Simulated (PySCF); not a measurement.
PySCF input:

```python
from pyscf import gto, scf, mp, cc as ccmod

mol = gto.M(
    atom='''
    C     0.01220741   -0.07367186   -1.09843497
    Cl   -0.00676974    0.02757824    0.64005061
    H    -0.00895604    1.00453448   -1.40635815
    H     0.96129142   -0.49472735   -1.43294956
    H    -0.91049423   -0.53660614   -1.45094277
    ''',
    basis='cc-pvdz',
    charge=1,
    spin=1,
    verbose=4,
)

mf = scf.UHF(mol)
mf.conv_tol = 1e-10
mf.max_cycle = 100
mf.kernel()
mo, _, stable, _ = mf.stability(return_status=True)
if not stable:
    mf.kernel(mf.make_rdm1(mo, mf.mo_occ))
mp2 = mp.MP2(mf, frozen=6).run()
cc = ccmod.CCSD(mf, frozen=6)
cc.max_cycle = 100
cc.kernel()
et = cc.ccsd_t()
print(f'E(CCSD(T)) = {cc.e_tot + et:.9f}')
```

Task: Predict the final energy.

Result: -499.03642 Eh (CCSD(T)/cc-pVDZ).
